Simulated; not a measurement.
**GeN, quartet: the ladder up to full CI**

Geometry: a PBE0/def2-TZVP stationary point for this spin. The doublet lies 1.5 eV lower here.

```xyz
2

Ge    0.0000    0.0000    0.0000
N     0.0000    0.0000    2.0031
```

Basis cc-pVDZ. Only valence electrons are correlated (noble-gas cores and the filled d shells of p-block atoms frozen), which leaves 9 electrons in 26 orbitals. R marks a restricted (for open shells ROHF) determinant. No spin–orbit coupling is included, and no scalar relativity.

Full CI is exact within this basis and frozen core; it isn't the basis-set limit.

The determinant has the irrep B2, whose lowest full-CI state lies within 3 meV of the A1 state that serves as the reference; occupations given are those of the former.

The UHF ⟨S²⟩ is 3.804. The T1 diagnostic (RCCSD) is 0.0275. The largest doubles amplitude (RCCSD) is 0.073.

From what is known of these methods and the diagnostics, rank them by the size of their error in total energy against full CI in cc-pVDZ, smallest first (an estimate: the text doesn't fix the numbers).
A. RCCSD
B. RMP2
C. RCCSDT
D. RHF
E. BCCD(T)

C (1.2 kJ/mol), E (4.6 kJ/mol), A (16.8 kJ/mol), B (101.6 kJ/mol), D (511.6 kJ/mol).

All errors are against full CI in cc-pVDZ. Within each family the higher level lies nearer, as is usual though not guaranteed.

The full-CI state has the irrep A1 of C2v, in the program's axes (one component, if the state is degenerate).

Natural occupations of full CI about the gap: 1.969 1.941 1.901 0.999 0.988 0.982 0.071 0.050 0.012 0.012; effectively unpaired electrons, Σ n²(2−n)², 3.08.

Cost: 106 timed runs behind this (inputs of 2 atoms) needed 0.42 to 50 s of wall time each (median 4.4 s), on 1 to 2 threads of AMD EPYC 7R13, plus one NVIDIA H100 GPU for 20 of the runs. Of these: PBE0/cc-pVDZ (5 runs), 0.96 to 4.8 s each on one thread; CCSD(T)/cc-pVDZ (10 runs), 1.6 to 14 s each on one thread. Each time covers all that its run computed. The hosts and some GPUs were shared, so the times are rough. The program was a development build.
